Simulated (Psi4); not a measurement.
# B3LYP/aug-cc-pVDZ (sweep point 4) run of C2H6S (ethanethiol)

Aim: the vertical ionisation energy of C2H6S (ethanethiol) at B3LYP/aug-cc-pVDZ (sweep point 4), from 2 runs. The job is set up through a Python script.

The calculation is run with Psi4 1.11.

## 1. Starting point

C2H6S has 9 atoms, charge 0, and is taken as a singlet. SMILES: `CCS`. Geometry: relaxed at PBE0-D4/def2-TZVP. This is one conformer, not always the lowest.

Bond lengths: C1–C2 1.514 Å, C2–S3 1.813 Å, C1–H4 1.091 Å, C1–H5 1.094 Å, C1–H6 1.093 Å, C2–H7 1.093 Å, C2–H8 1.092 Å, S3–H9 1.343 Å. Some angles: C1–C2–S3 114.1°, C1–C2–H7 110.8°, C1–C2–H8 111.5°, S3–C2–H7 104.0°, S3–C2–H8 109.1°, C2–C1–H4 111.0°, C2–C1–H5 110.6°, C2–C1–H6 111.0°, C2–S3–H9 96.8°, H7–C2–H8 106.9°.

## 2. The energy at B3LYP/aug-cc-pVDZ (sweep point 4)

job.py reads:

```python
import psi4

psi4.set_memory(1600000000)
psi4.set_num_threads(1)
psi4.core.set_output_file('c2h6s.out', False)

m = psi4.geometry("""
C     -0.681060     0.352580    -0.582130
C      0.639520    -0.221900    -0.114960
S      0.539160    -1.132170     1.449440
H     -1.434960    -0.430450    -0.679020
H     -0.564240     0.844440    -1.552390
H     -1.058220     1.094540     0.125580
H      1.015160    -0.960450    -0.827390
H      1.403980     0.552440    -0.028340
H      0.140660    -0.099050     2.209210
symmetry c1
""")

psi4.set_options(dict(basis='aug-cc-pVDZ', puream=True, scf_type='pk', dft_radial_points=99, dft_spherical_points=590))

e = psi4.energy('B3LYP')
print(f'B3LYP energy: {e:.10f} Eh')
for k, v in sorted(psi4.core.scalar_variables().items()):
    print(f'{k:45s} {v:18.10f}')
```

Started as:

```console
python job.py
```

c2h6s.out:

```text
[...]
  Running in c1 symmetry.
[...]
  Nuclear repulsion =  107.631681041256968
[...]
  Multiplicity = 1
[...]
  Nalpha       = 17
  Nbeta        = 17
[...]
    Number of basis functions: 127
[...]
   @RKS iter   1:  -477.63088083747010   -4.70638e-02   6.85961e-03 ADIIS/DIIS
[...]
   @RKS iter   9:  -478.04485513560496   -1.08837e-08   2.05214e-07 DIIS
[...]
    Orbital Energies [Eh]
    ---------------------
    Doubly Occupied:
       1A    -88.878385     2A    -10.220263     3A    -10.187430
       4A     -7.939858     5A     -5.904072     6A     -5.900490
       7A     -5.893928     8A     -0.809990     9A     -0.709563
      10A     -0.611234    11A     -0.474607    12A     -0.439567
      13A     -0.414092    14A     -0.381276    15A     -0.360562
      16A     -0.326958    17A     -0.241474
[...]
  @RKS Final Energy:  -478.04485513560496
   => Energetics <=
    Nuclear Repulsion Energy =            107.6316810412569680
    One-Electron Energy =                -869.6259358956577898
    Two-Electron Energy =                 315.2494848617162120
    DFT Exchange-Correlation Energy =     -31.3000851429203166
    Empirical Dispersion Energy =           0.0000000000000000
    VV10 Nonlocal Energy =                  0.0000000000000000
    Total Energy =                       -478.0448551356049620
[...]
 Multipole Moments:
 ------------------------------------------------------------------------------------
     Multipole            Electronic (a.u.)      Nuclear  (a.u.)        Total (a.u.)
 ------------------------------------------------------------------------------------
 L = 1.  Multiply by 2.5417464519 to convert [e a0] to [Debye]
 Dipole X            :          1.8542830           -1.9318970           -0.0776140
 Dipole Y            :         -3.4457459            3.9724751            0.5267291
 Dipole Z            :          3.6594724           -4.0584054           -0.3989330
 Magnitude           :                                                    0.6652932
[...]
```

On the terminal:

```text
B3LYP energy: -478.0448551356 Eh
CURRENT ENERGY                                   -478.0448551356
CURRENT REFERENCE ENERGY                         -478.0448551356
DD SOLVATION ENERGY                                 0.0000000000
DFT FUNCTIONAL TOTAL ENERGY                      -478.0448551356
DFT TOTAL ENERGY                                 -478.0448551356
DFT VV10 ENERGY                                     0.0000000000
DFT XC ENERGY                                     -31.3000851429
GRID ELECTRONS ALPHA                               16.9999992951
GRID ELECTRONS BETA                                16.9999992951
GRID ELECTRONS TOTAL                               33.9999985902
NUCLEAR REPULSION ENERGY                          107.6316810413
ONE-ELECTRON ENERGY                              -869.6259358957
PCM POLARIZATION ENERGY                             0.0000000000
PE ENERGY                                           0.0000000000
SCF ITERATION ENERGY                             -478.0448551356
SCF ITERATIONS                                      9.0000000000
SCF TOTAL ENERGY                                 -478.0448551356
TWO-ELECTRON ENERGY                               315.2494848617
XC GRID RADIAL POINTS                              99.0000000000
XC GRID SPHERICAL POINTS                          590.0000000000
XC GRID TOTAL POINTS                           500912.0000000000
```

Wall time 45 s (1 thread of Intel Xeon at 2.70GHz, shared host); peak memory 0.93 GiB.

## 3. The doublet cation, same level

calc.py reads:

```python
import psi4

psi4.set_memory(1600000000)
psi4.set_num_threads(1)
psi4.set_output_file('c2h6s.out', False)

m = psi4.geometry("""
1 2
C     -0.681060     0.352580    -0.582130
C      0.639520    -0.221900    -0.114960
S      0.539160    -1.132170     1.449440
H     -1.434960    -0.430450    -0.679020
H     -0.564240     0.844440    -1.552390
H     -1.058220     1.094540     0.125580
H      1.015160    -0.960450    -0.827390
H      1.403980     0.552440    -0.028340
H      0.140660    -0.099050     2.209210
symmetry c1
""")

options = {'basis': 'aug-cc-pVDZ', 'reference': 'uks', 'puream': True, 'scf_type': 'pk', 'dft_radial_points': 99, 'dft_spherical_points': 590, 'maxiter': 100}
psi4.set_options(options)

result = psi4.energy("B3LYP", molecule=m)
print('E =', round(result, 9))
```

Started as:

```console
python calc.py
```

c2h6s.out:

```text
[...]
  Running in c1 symmetry.
[...]
  Nuclear repulsion =  107.631681041256968
[...]
  Multiplicity = 2
[...]
  Nalpha       = 17
  Nbeta        = 16
[...]
    Number of basis functions: 127
[...]
   @UKS iter   1:  -477.31753387672694    2.66283e-01   6.65538e-03 DIIS/ADIIS
[...]
   @UKS iter  10:  -477.70518001578893   -4.05378e-08   4.03463e-07 DIIS
[...]
   @S^2 Observed:                7.536699090E-01
[...]
    Orbital Energies [Eh]
    ---------------------
    Alpha Occupied:
       1A    -89.226301     2A    -10.457093     3A    -10.388399
       4A     -8.282641     5A     -6.250793     6A     -6.242304
       7A     -6.238412     8A     -1.086642     9A     -0.961249
      10A     -0.840764    11A     -0.719554    12A     -0.670455
      13A     -0.661184    14A     -0.615557    15A     -0.574899
      16A     -0.570987    17A     -0.558793
    Alpha Virtual:
      18A     -0.231524    19A     -0.198852    20A     -0.151174
      21A     -0.128664    22A     -0.126506    23A     -0.118694
      24A     -0.105181    25A     -0.086455    26A     -0.079134
[...]
  @UKS Final Energy:  -477.70518001578893
   => Energetics <=
    Nuclear Repulsion Energy =            107.6316810412569680
    One-Electron Energy =                -860.5147600053230690
    Two-Electron Energy =                 306.2287313286691983
    DFT Exchange-Correlation Energy =     -31.0508323803920980
    Empirical Dispersion Energy =           0.0000000000000000
    VV10 Nonlocal Energy =                  0.0000000000000000
    Total Energy =                       -477.7051800157889261
[...]
 Multipole Moments:
 ------------------------------------------------------------------------------------
     Multipole            Electronic (a.u.)      Nuclear  (a.u.)        Total (a.u.)
 ------------------------------------------------------------------------------------
 L = 1.  Multiply by 2.5417464519 to convert [e a0] to [Debye]
 Dipole X            :          2.0870057           -1.9318970            0.1551087
 Dipole Y            :         -3.7248415            3.9724751            0.2476335
 Dipole Z            :          4.3294212           -4.0584054            0.2710158
 Magnitude           :                                                    0.3985357
[...]
```

The script printed:

```text
E = -477.705180016
```

Run time: 68 s. Hardware: 1 thread of Intel Xeon at 2.70GHz, shared host; peak memory 0.93 GiB.

## 4. Summary of results

At B3LYP/aug-cc-pVDZ (sweep point 4):

| quantity | value |
| --- | --- |
| singlet C2H6S: total energy | -478.04486 Eh |
| singlet C2H6S: dipole moment | 1.69 D |
| singlet C2H6S: HOMO energy | -6.57 eV |
| singlet C2H6S: LUMO energy | -0.47 eV |
| singlet C2H6S: HOMO–LUMO gap | 6.11 eV |
| doublet cation: total energy | -477.70518 Eh |
| doublet cation: HOMO energy (highest over α and β) | -15.21 eV |
| doublet cation: LUMO energy (lowest over α and β) | -11.91 eV |
| doublet cation: ⟨S²⟩ | 0.754 |
| vertical ionisation energy (to the doublet cation) | 9.243 eV |

The vertical ionisation energy comes to 9.24 eV (213 kcal/mol). −ε(HOMO) before ionisation, 6.57 eV, is 2.67 eV below this ionisation energy.
